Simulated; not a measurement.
Results of PBE (PAW) for tetradymite Sb₂Te₃.

Rigid layers of the crystal as relaxed at this level are moved apart or together:

| run | layer repeat (Å) | energy against free layers (meV/Å²) | gap on the mesh (eV) |
|---|---|---|---|
| 1 | 9.8533 | 0.91 | 0.149 |
| 2 | 10.003 | -1.13 | 0.089 |
| 3 | 10.153 | -2.25 | 0.000 |
| 4 | 10.353 | -2.88 | 0.116 |
| 5 | 10.653 | -2.86 | 0.303 |
| 6 | 11.153 | -2.03 | 0.456 |
| 7 | 12.153 | -0.72 | 0.556 |
| 8 | 14.153 | -0.04 | 0.631 |

The lowest energy of these points lies at a layer repeat of 10.35 Å.

Spin–orbit coupling is not included. The gaps are read on a 10×10×10 k-mesh, which can miss band crossings between its points. The gaps at the two shortest repeats, past the closing at 10.153 Å, may therefore not be real.

Note: the cell comes from a level without a dispersion term, which matters for the spacing of layers, chains or molecules.
